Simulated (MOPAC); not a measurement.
MOPAC input (AM1):

```
AM1 1SCF CHARGE=-1 GEO-OK AUX(PRECISION=9) THREADS=1
C2H3S

C    -0.11297246 1   -0.82618696 1   -0.93497238 1
S    -0.00494597 1   -0.01071399 1    0.86956393 1
C    -0.02158301 1    0.64831402 1   -0.84621075 1
H     0.92219812 1   -1.19358984 1   -1.06328472 1
H     0.88672315 1    1.20370038 1   -1.10909744 1
H    -0.92245285 1    1.22855104 1   -1.05354184 1
```

**Question.** What heat of formation does the run end on, and which ionisation energy by Koopmans theorem?

**Answer.** 58.96 kcal/mol; 2.45 eV.
